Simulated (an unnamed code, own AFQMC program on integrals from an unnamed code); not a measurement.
AFQMC on a folder of integrals that the unnamed code wrote.

```yaml
crystal:
  periodic: [false, false, false]
  atoms:
    - {symbol: C, position_ang: [-0.919768, -0.087485, 0.596880]}
    - {symbol: Ta, position_ang: [0.840941, -0.040466, -0.591774]}
    - {symbol: F, position_ang: [1.988224, -1.339774, 0.118679]}
    - {symbol: F, position_ang: [0.277942, -0.217215, -2.369716]}
    - {symbol: S, position_ang: [1.623868, 1.935356, -0.238438]}
    - {symbol: H, position_ang: [-1.399633, -1.077529, 0.482951]}
    - {symbol: H, position_ang: [-0.686890, 0.076567, 1.662144]}
    - {symbol: H, position_ang: [-1.632586, 0.693346, 0.283473]}
basis:
  gaussian: {orbitals: def2-SVP}
total_charge: 1
magnetization: {spin_polarized: true, initial_magnetization: 1}
correlation: {method: ccsd_t, electrons: outside_noble_gas, hamiltonian_folder: ham}
```

```sh
$ dft run in.yaml --threads 1 --pin off --events-out ev --progress --plain --max-ram 24576MiB --backend cuda --devices 0, --max-vram 18GiB
```

afqmc runs on the folder ham with

```
--method phaseless --trial cisd --walkers 1100 --populations 20 --least-time 60 --time-step 0.005 --steps-per-block 50 --equilibration-blocks 40 --max-blocks 4000 --target-error 0.00034 --factor-cut 1e-05 --start spin_pure --seed 3224 --release-times 0.24,0.48,0.8,1.2 --release-step 0.04 --release-every 5 --taylor-order 6
```

Times are imaginary, in 1/Eh. The walk had a cap of 347 s. With eight or more populations the least sampling time is a fifth of least-time, and the error comes from their spread. Core potentials past Kr, no spin–orbit coupling.

Output of the walk:

```
orbitals 95  electrons 16 15  factors 812 of 1031
reference energy -691.94210941 Eh
CCSD correlation -0.79538030 Eh in 14 cycles, weight of the determinant in the CISD state 0.7625
energy of the start -692.736727 Eh
 block  time / (1/Eh)  mean weight  energy / Eh
     1     0.250  0.9997  -692.709139
     2     0.500  0.9996  -692.723599
     3     0.750  1.0003  -692.735373
     4     1.000  1.0002  -692.747148
     5     1.250  1.0006  -692.753493
     7     1.750  1.0005  -692.761179
     9     2.250  1.0003  -692.768491
    13     3.250  1.0001  -692.765853
    25     6.250  1.0014  -692.763992
    37     9.250  0.9986  -692.775857
    49    12.250  0.9996  -692.765026
    61    15.250  1.0009  -692.765076
    73    18.250  0.9999  -692.764888
    85    21.250  0.9991  -692.764651
    97    24.250  0.9995  -692.765518
   109    27.250  0.9997  -692.771647
   121    30.250  0.9997  -692.767713
   133    33.250  1.0009  -692.770347
   145    36.250  1.0004  -692.764648
   157    39.250  0.9998  -692.761724
   169    42.250  0.9998  -692.771773
   181    45.250  1.0000  -692.761878
   193    48.250  1.0019  -692.761780
   205    51.250  1.0015  -692.765010
   217    54.250  1.0001  -692.770408
   229    57.250  0.9992  -692.763469
   241    60.250  0.9997  -692.763710
   253    63.250  0.9989  -692.768499
   259    64.750  0.9995  -692.763618
error from the spread of 20 populations
released: time / (1/Eh)  energy / Eh  error  mean overlap
  0.24  -692.767850  0.000743  0.9929
  0.48  -692.768388  0.000741  0.9896
  0.80  -692.769320  0.000813  0.9770
  1.20  -692.770236  0.001133  0.9580
energy -692.767452 +/- 0.000503 Eh
(rows thinned)
```

The run passed its tests (sampling time, drift between the halves within three errors, error under three times the target), which doesn't prove that it has relaxed, ending at its cap on processor time.

Against this walk (error 13.7 meV) on the same determinant: CCSD(T) 67.6 meV higher. The error is statistical and leaves out the bias of the constraint. None of these is a sure reference here. The released energies are still falling (meV from the phaseless value at times in 1/Eh: -11 ± 20 at 0.24, -25 ± 20 at 0.48, -51 ± 22 at 0.80, -76 ± 31 at 1.20), so they give no level.

Cautions: constraint bias not in the error; error above the target (13.7 against 9.3 meV); no spin-orbit coupling; outer-core shells of the metal frozen; higher spins were not checked.

The walk took 5.8 min on 1 × NVIDIA H100 80GB HBM3 with 2 threads of AMD EPYC 7R13 Processor (Zen 3), with other jobs on the host (the card was shared). The log's last line is the phaseless energy.
